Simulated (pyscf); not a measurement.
Optimised with ωB97X-D3(BJ)/def2-SVP in PySCF. MP2 and CC: frozen core, UHF for open shells. ΔMP2 is the change of the MP2 total energy from the triple- to the quadruple-zeta basis.

Problem. How much does it cost (ΔH, 298 K, CCSD(T)/def2-TZVPP + ΔMP2(QZVPP)) to split :C=CH–CH₂–OH [singlet] at its C–C bond into •C≡CH + •H₂C–OH?

Solution. C–C to •C≡CH + •H₂C–OH: 315.1 kJ/mol. The cut is at the CH carbon, but •C≡CH is drawn with its spin on the other carbon, the former carbene centre; •H₂C–OH is drawn with the spin at the cut bond. How far the spin spreads was not checked. :C=CH–CH₂–OH [singlet] lies 311.1 kJ/mol over its isomer H₃C–CH=C=O, and others may lie lower still (electronic energy, ωB97M-D3(BJ)). The CCSD(T) − MP2 part came from the unnamed code, without density fitting, on the same reference. An open-shell T1 diagnostic exceeds 0.045. A UHF reference is spin-contaminated (<S²> up to 1.15), which harms MP2 most. C₂H has a Π state close over its Σ ground state, and the state reached was not checked.
